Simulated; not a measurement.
**How far each method lies from full CI for TaH⁺, doublet**

Geometry: that of the TaH, singlet, kept fixed.

| atom | x (Å) | y (Å) | z (Å) |
| --- | --- | --- | --- |
| Ta | 0.0000 | 0.0000 | 0.0000 |
| H | 0.0000 | 0.0000 | 1.7518 |

Basis def2-SVP with its core potentials. Correlated methods freeze the noble-gas cores, which leaves 5 electrons in 33 orbitals. R marks a restricted (for open shells ROHF) determinant, U an unrestricted one. Active spaces: valence = (5e, 7o) chosen from the atoms' valence shells. No spin–orbit coupling is included; scalar relativity enters through the core potentials alone. The metal's outer-core shells are frozen, which leaves out core–valence correlation.

Full CI is exact within this basis and frozen core; it isn't the basis-set limit. The frozen core follows each run's orbitals, which can shift R against U totals by a few meV for light atoms and by up to 0.1 eV past Ca.

HF rows are the lowest solutions found. Coupled cluster chose its determinant by trial CCSD, here up to 0.33 eV above the lowest Hartree–Fock solution of its kind, and MP2 stands on that determinant too.

- UHF ⟨S²⟩: 1.745
- T1 diagnostic (RCCSD): 0.0958
- largest doubles amplitude (RCCSD): 0.327

| level | E − E(determinant under the R cluster runs) (eV) |
| --- | --- |
| RMP2 | -1.7981 |
| RCCSD* | -2.6596 |
| RCCSD(T)* | -2.8808 |

(1) Estimate how far full CI in def2-SVP lies from RCCSD(T). The table doesn't fix it; the size of (T) and the diagnostics are the guide.

(1) Full CI in def2-SVP lies 3.54 kcal/mol below RCCSD(T), which is 69 % of the (T) step (-5.10 kcal/mol). More than one determinant leads, and the rest is a large part of (T). The miss exceeds 1 kcal/mol.

The other levels:

```csv
level,E − E(full CI) (kcal/mol),share of correlation (%),wall time
RHF†,62.34,–,–
RCCSDT,0.72,98.97,–
RCCSDT(Q),0.09,99.87,49 s
CASSCF (valence space),26.65,61.92,–
NEVPT2 (valence space),7.82,88.83,1.5 s
MRCISD (valence space),-0.08,100.12,–
MRCISD+Q (valence space),-0.85,101.21,2 s
```

An asterisk marks runs whose energy the program itself flagged as in doubt. A dagger marks rows that describe another state than the reference (another or a broken symmetry, a higher spin or other natural occupations), so the difference isn't the method's error.

The correlation energy at full CI, counted from the determinant under the R cluster runs, is -3.034 eV. That run took 69 s on 1 thread of Arm Neoverse V2, shared host over 720,132 determinants.

Run but not shown, since their state, orbitals or frozen core can't be matched to the reference's or they repeat it: UHF, UMP2, CISD, UCCSD, UCCSD(T), UCCSDT, CISDTQ, UCCSDT(Q).

Times hold each run's SCF and search for its determinant on a shared host, so for small cases they say little of a method's own cost; they ran on 1 thread of Arm Neoverse V2.

More than 5 meV below full CI, which no variational method can be: MRCISD+Q (valence space).

Unrestricted levels hold only the spin's projection, and here they fall towards a lower state of higher spin.

The full-CI state has the irrep B1 of C2v, in the program's axes (one component, if the state is degenerate).

Natural occupations of full CI about the gap: 1.931 1.182 0.793 0.405 0.389 0.203 0.047 0.008 0.006 0.006; effectively unpaired electrons, Σ n²(2−n)², 2.82. No single determinant describes this state well, so single-reference rows can miss without a flag.
